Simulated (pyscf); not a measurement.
PySCF, gas phase, ωB97X-D3(BJ)/def2-SVP geometries.

Q: Estimate the classical barrier height and the reaction energy of `[CH3][InH][CH3]` + `[H]` [doublet] → `[CH2][InH][CH3]` [doublet] + `[H][H]` at ωB97M-D3(BJ)/def2-TZVP. The step runs on the doublet surface, breaks C–H and forms H–H; take the separated reactants as zero.

A: ΔE‡ = 42.3 kJ/mol, ΔE = -7.5 kJ/mol. Zero-point energy shifts the barrier by -5.3 kJ/mol. It is a hydrogen abstraction, with an imaginary mode of 1467i cm⁻¹. •H₂C–InH–CH₃ lies 133.2 kJ/mol over its isomer [H₃C–In–CH₃]• (electronic energy, ωB97M-D3(BJ)/def2-TZVP). One saddle was located; it need not be the lowest between these sides. The angle at the transferred H is 172°. Elements past Kr carry the def2 core potentials, without spin-orbit coupling.
